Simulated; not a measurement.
Program: an electronic-structure code.

input.yaml

```yaml
crystal:
  periodic: [false, false, false]
  atoms:
    - { symbol: S, position_ang: [-1.756922, -0.002511, -0.655366] }
    - { symbol: S, position_ang: [-0.246167, 0.955071, 0.420784] }
    - { symbol: S, position_ang: [0.887546, -0.325787, 1.617193] }
    - { symbol: H, position_ang: [-0.936045, -0.785024, -1.404707] }
    - { symbol: H, position_ang: [0.64508, 1.220949, -0.577373] }
    - { symbol: H, position_ang: [1.406509, -1.062688, 0.599469] }
total_charge: 1
basis:
  gaussian: { orbitals: def2-SVPD }
hamiltonian:
  xc: r2scan
  dispersion: d4
neb:
  order_check: false
  images: 3
  f_tol: 0.05
  max_iterations: 8
  climbing: false
  final_atoms:
    - { symbol: S, position: [-2.04037433, 0.07085194, -0.83701679] }
    - { symbol: S, position: [-0.11038446, 0.56302707, -0.94380766] }
    - { symbol: S, position: [0.789628, -0.02929579, 1.09529702] }
    - { symbol: H, position: [-1.95639756, -1.19976377, -1.32666861] }
    - { symbol: H, position: [1.36956628, 1.16981611, 1.38442888] }
    - { symbol: H, position: [1.94796308, -0.57462556, 0.62776716] }
  initial_path: idpp
```

Run as:

```bash
$ dft run input.yaml --threads 2 --pin off --max-ram 3072MiB --backend cpu --events-out ev --progress --plain --runs-dir out
```

Question: Does this input run?

Answer: The program refused the input.

```
Error: 6 input errors — fix all and re-run
  1. invalid value for `neb.final_atoms`: atom 0 takes position alone, and under basis.gaussian position_ang alone
  2. invalid value for `neb.final_atoms`: atom 1 takes position alone, and under basis.gaussian position_ang alone
  3. invalid value for `neb.final_atoms`: atom 2 takes position alone, and under basis.gaussian position_ang alone
  4. invalid value for `neb.final_atoms`: atom 3 takes position alone, and under basis.gaussian position_ang alone
  5. invalid value for `neb.final_atoms`: atom 4 takes position alone, and under basis.gaussian position_ang alone
  6. invalid value for `neb.final_atoms`: atom 5 takes position alone, and under basis.gaussian position_ang alone
```

The r2SCAN-D4/def2-SVPD path search behind this (6 atoms in its input) lasted 0.03 s of wall time on 2 threads of Intel Xeon Platinum 8259CL (Skylake/Cascade Lake). The host was shared with other jobs. The program was a development build.
